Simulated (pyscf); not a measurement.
`[CH3][Zn][SH]` -> `[CH3][S][ZnH]`, a concerted two-bond exchange (singlet surface; C–Zn, H–S broken, C–S, H–Zn formed). Optimised with ωB97X-D3(BJ)/def2-SVP in PySCF. Energies in kJ/mol from the reactant's lowest minimum found.

Small-basis levels: PySCF, no dispersion term, spherical d functions. AM1, PM3 and PM6: differences of heats of formation from MOPAC, which are fitted to 298 K values and so differ in kind from electronic energies by zero-point and thermal terms. Cost: rough CPU time at the saddle relative to B3LYP/6-31G*+LANL2DZ, from one job on a shared machine; it depends on how many SCF cycles each run took, so it does not rank PBE against B3LYP.

```csv
level,barrier,reaction energy,cost
HF/6-31G*+LANL2DZ,533.8,+48.7,0.1
MP2/6-31G*+LANL2DZ,415.4,+53.6,0.1
B3LYP/3-21G,262.4,+111.9,0.8
B3LYP/LANL2DZ,384.5,+64.9,0.8
B3LYP/6-31G*+LANL2DZ,411.3,+55.7,1
B3LYP/6-311+G**+LANL2DZ,418.4,+62.9,2
PBE/def2-SVP,326.3,+60.6,2
B3LYP/def2-SVP,368.0,+59.7,1
AM1,500.4,+57.4,–
PM3,367.2,+93.7,–
PM6,467.4,+64.7,–
ωB97M-D3(BJ)/def2-TZVP,425.3,+56.0,–
```

The barrier runs from 262.4 (B3LYP/3-21G) to 533.8 kJ/mol (HF/6-31G*+LANL2DZ), against 425.3 kJ/mol in the last row. ωB97M-D3(BJ)/def2-TZVP has limits of its own. From the product side, H₃C–S• + ZnH• lies, by one bond made or cut, 35.9 kJ/mol under this saddle at ωB97M-D3(BJ)/def2-TZVP. The same reactants have a lower exit, to CH₃• + [HS–Zn]• (no saddle counted: cutting one bond costs +312.2 kJ/mol at ωB97M-D3(BJ)/def2-TZVP, against +425.3 kJ/mol here). One saddle was located; it need not be the lowest between these sides. The saddle was run as a closed shell, and that solution is unstable to symmetry breaking, while those of the reactant and product are stable. A broken-symmetry solution would lie lower at the saddle, so the barriers are less certain than the reaction energies. In the def2 sets elements up to Kr have no core potential.
